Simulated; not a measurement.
## C3H4N2O, SMILES Cc1ncno1: a geometry optimisation, step by step

Computed with an electronic-structure code through its Python package.

Run as a notebook:

```python
import itertools

import dft as az
from ase.data import atomic_numbers, covalent_radii
import numpy as np
from rdkit import Chem
from rdkit.Chem import AllChem
```

```python
SETTINGS = {
    "basis_set": "def2-SVP",
    "xc": "hf",
}
```

```python
rd = Chem.AddHs(Chem.MolFromSmiles("Cc1ncno1"))
AllChem.EmbedMolecule(rd, randomSeed=780)
AllChem.UFFOptimizeMolecule(rd)
mol = az.Crystal.molecule()
for atom, xyz in zip(rd.GetAtoms(), rd.GetConformer().GetPositions()):
    mol = mol.atom(atom.GetSymbol(), xyz.round(5).tolist())
```

```python
job = (
    mol.calculation()
    .basis(gaussian=SETTINGS["basis_set"])
    .functional(SETTINGS["xc"])
    .scf(lower_state_search="standard")
)
symbols = [site.symbol for site in mol.cartesian_sites]
start = np.array([site.position_ang for site in mol.cartesian_sites], dtype=float)
def progress(event):
    if event["event"] == "relax_step":
        row = event["data"]
        print(f"step {row['step']:3d}  E = {row['lagrangian_ev']:.6f} eV  largest force component {row['allowed_force_max_ev_ang']:.4f} eV/A")
```

```python
rep = job.relax(force_tolerance=0.02, max_steps=100).session().plan().execute(on_event=progress).report
end = np.array(rep["positions_ang"])
```

    step   1  E = -8147.093126 eV  largest force component 3.5735 eV/A
    step   2  E = -8147.432505 eV  largest force component 1.4557 eV/A
    step   3  E = -8147.491081 eV  largest force component 0.5063 eV/A
    step   4  E = -8147.496243 eV  largest force component 0.2563 eV/A
    step   5  E = -8147.498833 eV  largest force component 0.2803 eV/A
    step   6  E = -8147.501254 eV  largest force component 0.2065 eV/A
    step   7  E = -8147.454392 eV  largest force component 1.1847 eV/A
    step   8  E = -8147.509926 eV  largest force component 0.0532 eV/A
    step   9  E = -8147.511634 eV  largest force component 0.0268 eV/A
    step  10  E = -8147.507498 eV  largest force component 0.3314 eV/A
    step  11  E = -8147.511632 eV  largest force component 0.0617 eV/A
    step  12  E = -8147.511685 eV  largest force component 0.0076 eV/A
    step  13  E = -8147.511656 eV  largest force component 0.1508 eV/A
    step  14  E = -8147.511996 eV  largest force component 0.0816 eV/A
    step  15  E = -8147.512641 eV  largest force component 0.0557 eV/A
    step  16  E = -8147.512721 eV  largest force component 0.0608 eV/A
    step  17  E = -8147.512957 eV  largest force component 0.0132 eV/A

```python
for key in ("converged", "free_energy_ev", "reference_energy_ev", "n_frozen", "n_occupied", "n_virtual"):
    print(f"{key:22s} {rep[key]}")
```

    converged              True
    free_energy_ev         -8147.512957251632
    reference_energy_ev    -8147.512957251632
    n_frozen               0
    n_occupied             [22, 22]
    n_virtual              [82, 82]

```python
radius = [covalent_radii[atomic_numbers[s]] for s in symbols]
span = lambda where, i, j: np.linalg.norm(where[i] - where[j])
bonded = [(i, j) for i, j in itertools.combinations(range(len(symbols)), 2) if min(span(start, i, j), span(end, i, j)) < 1.2 * (radius[i] + radius[j])]
print("pair        before    after (A)")
for i, j in bonded:
    print(f"{symbols[i]}{i}-{symbols[j]}{j}".ljust(10), f"{span(start, i, j):8.4f} {span(end, i, j):8.4f}")
with open("c3h4n2o_opt.xyz", "w") as handle:
    handle.write(f"{len(symbols)}\nrelaxed C3H4N2O\n")
    handle.writelines(f"{s:2s} {x:11.6f} {y:11.6f} {z:11.6f}\n" for s, (x, y, z) in zip(symbols, end))
```

    pair        before    after (A)
    C0-C1        1.4904   1.4859
    C0-H6        1.1101   1.0896
    C0-H7        1.1096   1.0898
    C0-H8        1.1101   1.0857
    C1-N2        1.3463   1.2789
    C1-O5        1.3091   1.3103
    N2-C3        1.3491   1.3645
    C3-N4        1.3471   1.2753
    C3-H9        1.0816   1.0780
    N4-O5        1.2977   1.3596

File `c3h4n2o_opt.xyz` afterwards:
```text
10
relaxed C3H4N2O
C    -1.618357    0.014330   -0.174693
C    -0.132939   -0.018594   -0.157801
N     0.692774    0.849700   -0.604854
C     1.895391    0.278074   -0.306712
N     1.806916   -0.852235    0.277110
O     0.466100   -1.053428    0.378145
H    -2.004431   -0.862592   -0.693434
H    -2.001399    0.000290    0.845500
H    -1.951675    0.916559   -0.678284
H     2.847630    0.727896   -0.537036
```

These settings explore the input space; basis and method may be short of convergence. The end point is the stationary point reached from this start; no frequency run checks that it is a minimum, and the basis set is modest. The whole script took 36 s on 1 thread of Arm Neoverse V2 (shared host), peak memory 0.33 GiB.
